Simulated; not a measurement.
C2H4OS can be A, `CSC=O`, or B, `C1OCS1`.

Gas-phase electronic energies from the program, PBE0-D4/def2-TZVP geometries. CCSD(T)/CBS is the MP2 limit (def2-TZVPP, def2-QZVPP) plus CCSD(T) − MP2 in def2-TZVPP, frozen cores. Functionals use def2-TZVPP. B3LYP here is the variant with VWN-RPA as its local correlation; programs differ in this. One conformer a species, not always the lowest.

A:

```xyz
8

C    -0.723    0.827   -0.461
S     1.027    0.565   -0.161
C     0.961   -1.021    0.576
O    -0.035   -1.659    0.774
H    -1.110    0.052   -1.122
H    -0.821    1.804   -0.932
H    -1.271    0.809    0.480
H     1.973   -1.376    0.845
```

B:

```xyz
8

C     0.729   -0.496    0.619
O     0.307    0.827    0.339
C    -0.713    0.539   -0.601
S    -0.483   -1.272   -0.509
H     0.580   -0.761    1.670
H     1.769   -0.667    0.327
H    -1.696    0.873   -0.257
H    -0.494    0.958   -1.587
```

(1) Which is lower in electronic energy at CCSD(T)/CBS, and by how much? (Best estimate.)

(2) Give E(B) − E(A) in kJ/mol with CCSD(T)/def2-TZVPP, HF/def2-TZVPP, B3LYP, B3LYP-D4, MP2/def2-TZVPP, LDA (SPW92), r2SCAN-D4. (Best estimate.)

(3) Does the order hold for the free energy at 298.15 K (harmonic terms from PBE0-D4)? (Estimate.)

Largest T1 diagnostic: 0.016.

## Answers

(1) The calculation gave: A, by 123.9 kJ/mol.

(2) The calculation gave: CCSD(T)/def2-TZVPP 123.9, HF/def2-TZVPP 125.5, B3LYP 141.2, B3LYP-D4 140.8, MP2/def2-TZVPP 128.5, LDA (SPW92) 122.8, r2SCAN-D4 143.6. None reverses the order clearly.

(3) Computed: Yes: G(B) − G(A) = +135.5 kJ/mol, for one conformer each.

From BLYP to BHLYP (50 % exact exchange), in def2-TZVPP and without D4, E(B) − E(A) moves by −28.3 kJ/mol. At CCSD(T), def2-SVP lies +14.1 kJ/mol from the extrapolated value and def2-TZVPP −0.0 kJ/mol.

Wall times of runs on species here (8 atoms): CCSD(T)/def2-SVP single point (2 runs), 1.1 to 2.3 s each; PBE0-D4/def2-TZVPP single point (2 runs), 1.7 to 2.6 s each; r2SCAN-D4/def2-TZVPP single point (2 runs), 2.6 to 4.7 s each; MP2/def2-QZVPP single point (2 runs), 13 to 17 s each; CCSD(T)/def2-TZVPP single point (2 runs), 16 to 55 s each; PBE0-D4/def2-TZVP vibrational analysis (2 runs), 35 to 93 s each. They ran on 2 threads of Arm Neoverse V1 or Intel Xeon Platinum 8581C. The hosts were shared, so the times are rough. The program was a development build.
